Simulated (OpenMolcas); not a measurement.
**quartet SiH3 at 3 levels**

We compute a comparison of 3 runs (U-r2SCAN/3-21G, USVWN5/3-21G, ROMP2/3-21G) of quartet SiH3. 

Program for the calculation: OpenMolcas 26.06.

## (1) Starting point

The species is SiH3 (4 atoms), meant as a quartet with charge 0. As SMILES of the parent species, `[SiH3]`. The coordinates come from a PBE0-D4/def2-TZVP relaxation. That shape belongs to the parent species and isn't relaxed for this state.

Bond lengths: Si1–H2 1.486 Å, Si1–H3 1.486 Å, Si1–H4 1.486 Å. Angles: H2–Si1–H3 111.2°, H2–Si1–H4 111.2°, H3–Si1–H4 111.2°.

## (2) A single-point energy at U-r2SCAN/3-21G (run 1)

The input, mol.inp:

```
* H3Si Kohn-Sham DFT
&GATEWAY
BasLib
$CurrDir
Coord
4
bohr
Si     0.55516374    -0.05083363    -0.30997178
H      1.05664036     1.25723479     2.12386319
H     -0.42337424    -2.64873462     0.11362923
H     -1.18842986     1.44233346    -1.92750175
Basis
3-21G
Group
NoSym
&SEWARD
GridInput
Grid=UltraFine
End of Grid
&SCF
UHF
Spin
4
KSDFT
2
1.0 MGGA_X_R2SCAN
1.0 MGGA_C_R2SCAN
Thresholds
1e-10 1e-07 1e-07 1e-05
PrOrbitals
1 1
```

The basis set 3-21G is read from a file made from the Basis Set Exchange's data (not shown).

The run is started by

```bash
$ export MOLCAS_MEM=1860
$ pymolcas mol.inp > mol.log
```

What it wrote:

```text
--- Start Module: gateway ---
[...]
--- Stop Module: gateway /rc=_RC_ALL_IS_WELL_ ---
--- Start Module: seward ---
[...]
      Basis functions           19
--- Stop Module: seward /rc=_RC_ALL_IS_WELL_ ---
--- Start Module: scf ---
[...]
       Convergence after  29 Iterations
[...]
::    Total KS-DFT energy                            -289.3003284325
[...]
      Total spin, S                                     1.5005834424
[...]
      Total electronic charge=   17.000000
      Total            charge=   -0.000000
[...]
      Dipole Moment (debye):
      Origin of the operator (angstrom)=    0.2556   -0.0234   -0.1427
                   X= -1.2529E+00               Y=  6.3294E-01               Z= -3.0660E-01           Total=  1.4368E+00
      Quadrupole Moment (debye*angstrom):
[...]
--- Stop Module: scf /rc=_RC_ALL_IS_WELL_ ---
[...]
```

Wall time 14 s (1 thread of Arm Neoverse V1, shared host); peak memory 0.37 GiB.

## (3) A single-point energy at USVWN5/3-21G (run 2)

The input, mol.inp:

```
&GATEWAY
  BasLib
  $CurrDir
  Coord
  4
  bohr
  Si     0.55516374    -0.05083363    -0.30997178
  H      1.05664036     1.25723479     2.12386319
  H     -0.42337424    -2.64873462     0.11362923
  H     -1.18842986     1.44233346    -1.92750175
  Basis
  3-21G
  Group
  NoSym

&SEWARD
  GridInput
  Grid=UltraFine
  End of Grid

&SCF
  UHF
  Spin
  4
  KSDFT
  SVWN5
  Thresholds
  1e-10 1e-07 1e-07 1e-05
  PrOrbitals
  1 1
```

The basis set 3-21G is read from a file made from the Basis Set Exchange's data (not shown).

The run is started by

```bash
$ export MOLCAS_MEM=1860
$ pymolcas mol.inp > mol.log
```

What it wrote:

```text
--- Start Module: gateway ---
[...]
--- Stop Module: gateway /rc=_RC_ALL_IS_WELL_ ---
--- Start Module: seward ---
[...]
      Basis functions           19
--- Stop Module: seward /rc=_RC_ALL_IS_WELL_ ---
--- Start Module: scf ---
[...]
       Convergence after  39 Iterations
[...]
::    Total KS-DFT energy                            -288.1507273682
[...]
      Total spin, S                                     1.5002327955
[...]
      Total electronic charge=   17.000000
      Total            charge=   -0.000000
[...]
      Dipole Moment (debye):
      Origin of the operator (angstrom)=    0.2556   -0.0234   -0.1427
                   X= -5.6925E-01               Y=  4.9028E-01               Z=  1.1962E+00           Total=  1.4125E+00
      Quadrupole Moment (debye*angstrom):
[...]
--- Stop Module: scf /rc=_RC_ALL_IS_WELL_ ---
[...]
```

Wall time 9.6 s (1 thread of Arm Neoverse V1, shared host); peak memory 0.37 GiB.

## (4) A single-point energy at ROMP2/3-21G (run 3)

The input, mol.input:

```
>>> EXPORT MOLCAS_PRINT=2
&gateway
baslib = $CurrDir
coord
4
bohr
Si     0.55516374    -0.05083363    -0.30997178
H      1.05664036     1.25723479     2.12386319
H     -0.42337424    -2.64873462     0.11362923
H     -1.18842986     1.44233346    -1.92750175
basis = 3-21G
group = NoSym
&seward
&scf
uhf
spin = 4
thresholds = 1e-10 1e-07 1e-07 1e-05
prorbitals = 1 1
&rasscf
fileorb = $Project.UnaOrb
spin = 4
nactel = 3 0 0
inactive = 7
ras2 = 3
outorbitals = Canonical
orblisting = Nothing
&caspt2
ipea = 0.0
frozen = 5
```

The basis set 3-21G is read from a file made from the Basis Set Exchange's data (not shown).

The run is started by

```bash
$ export MOLCAS_MEM=1860
$ pymolcas mol.input > mol.log
```

What it wrote:

```text
--- Start Module: gateway ---
[...]
--- Stop Module: gateway /rc=_RC_ALL_IS_WELL_ ---
[...]
      Basis functions           19
[...]
       Convergence after  27 Iterations
[...]
::    Total SCF energy                               -288.7560720669
[...]
      Total spin, S                                     1.5012835448
[...]
--- Start Module: rasscf ---
[...]
      Number of active orbitals                  3
[...]
      Spin quantum number                      1.5
[...]
      Active orbitals                            3
[...]
      Number of CSFs                             1
[...]
      Number of root(s) required                 1
[...]
      Convergence after 14 iterations
[...]
      printout of CI-coefficients larger than  0.05 for root  1
      energy=    -288.754810
      conf/sym  111     Coeff  Weight
             1  uuu   1.00000 1.00000
      Natural orbitals and occupation numbers for root  1
      sym 1:   1.000000   1.000000   1.000000
      ************************************************************************************************************************
      *                                                    Final results                                                     *
[...]
::    RASSCF root number  1 Total energy:   -288.75481006
[...]
      Total electronic charge=   17.000000
      Total            charge=   -0.000000
[...]
      Dipole Moment (debye):
      Origin of the operator (angstrom)=    0.2556   -0.0234   -0.1427
                   X=  2.2976E-01               Y=  8.2388E-01               Z=  1.5653E+00           Total=  1.7837E+00
      Quadrupole Moment (debye*angstrom):
[...]
--- Stop Module: rasscf /rc=_RC_ALL_IS_WELL_ ---
--- Start Module: caspt2 ---
[...]
 ###    WARNING: User changed nr of frozen orbitals.                         ###
 ###############################################################################
[...]
      E2 (Variational):          -0.0455059889
      Total energy:            -288.8003160464
[...]
      Reference weight:           0.97065
[...]
::    CASPT2 Root  1     Total energy:   -288.80031605
[...]
--- Stop Module: caspt2 /rc=_RC_ALL_IS_WELL_ ---
[...]
```

Wall time 2.9 s (1 thread of Arm Neoverse V1, shared host); peak memory 0.37 GiB.

## (5) All runs side by side

```
run           level  integration grid  frozen core orbitals  energy (Eh)  dipole moment (D)  HOMO energy (eV)   ⟨S²⟩  wall time
  1  U-r2SCAN/3-21G         UltraFine                     –  -289.300328               1.44             -0.65  3.752       14 s
  2    USVWN5/3-21G         UltraFine                     –  -288.150727               1.41             -0.34  3.751      9.6 s
  3     ROMP2/3-21G                 –                     5  -288.800316                  –                 –      –      2.9 s
```

## (6) What came out

| quantity | value |
| --- | --- |
| run 3: total energy | -288.80032 Eh |

In words: Totals of different functionals can't be ranked against each other. All runs together took 27 s, the longest 14 s.
